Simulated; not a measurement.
A small benchmark: atomisation enthalpy at 298 K

8 molecules with oxygen; the atomisation enthalpy at 298 K in kJ/mol, computed less measured. Shapes, held fixed at every level: PBE0-D4/def2-TZVP. Flexible molecules stand in one conformer, not always the lowest. Thermal terms are harmonic and unscaled (PBE0-D4/def2-TZVP); the spin-orbit lowering of the free atoms is taken from their spectra. Programs: an electronic-structure code. Measured values: Active Thermochemical Tables, CRC Handbook of Chemistry and Physics.

Levels: A = r2SCAN-D4/def2-TZVPP; B = MP2/def2-SVP; C = CCSD(T)/def2-TZVPP.

```csv
molecule,from tabulated heats,A,B,C
H2O (water),927,-17,-77,-28
HOCN (SMILES N#CO),1671,-8,-49,-70
C2H3O (acetyl radical),2347,+22,-63,-68
C2H4O2 (methyl formate),3162,+13,-91,-92
C2H4O2 (acetic acid),3236,+12,-93,-96
C2H5NO (acetamide),3484,+6,-144,-112
C4H4O2 (diketene),4428,+36,-89,-137
C4H8O2 (SMILES CC1OCCO1),5462,+6,-188,-152
```

(1) Which level does best on this set, which worst, and which err to one side?

Answers

(1) 
| level | kind | mean error | mean absolute error | worst case |
| --- | --- | --- | --- | --- |
| r2SCAN-D4/def2-TZVPP | meta-GGA | +8.8 | 15.0 | C4H4O2 |
| MP2/def2-SVP | perturbation theory | -99.2 | 99.2 | C4H8O2 |
| CCSD(T)/def2-TZVPP | coupled cluster or CI | -94.4 | 94.4 | C4H8O2 |

On this set r2SCAN-D4/def2-TZVPP has the smallest mean absolute error and MP2/def2-SVP the largest. r2SCAN-D4/def2-TZVPP is too high in 6 of 8; MP2/def2-SVP is too low in 8 of 8; CCSD(T)/def2-TZVPP is too low in 8 of 8. Heats of the atoms come from ATcT where it has them. The levels differ in basis as well as in method. The largest two are near a tie. For CCSD(T)/def2-TZVPP the error tends to grow with the atomisation enthalpy. Correlated wave functions converge slowly with the basis. Open shells run unrestricted. The set is small.

Cost: 32 timed runs behind this (inputs of 3 to 14 atoms) needed 0.15 s to 2.9 min of wall time each (median 5.3 s), on 2 to 4 threads of AMD EPYC 7R13 or Arm Neoverse V1 (where recorded), plus one NVIDIA H100 GPU for 4 of the runs. Some hosts and some GPUs were shared, and the program was a development build.
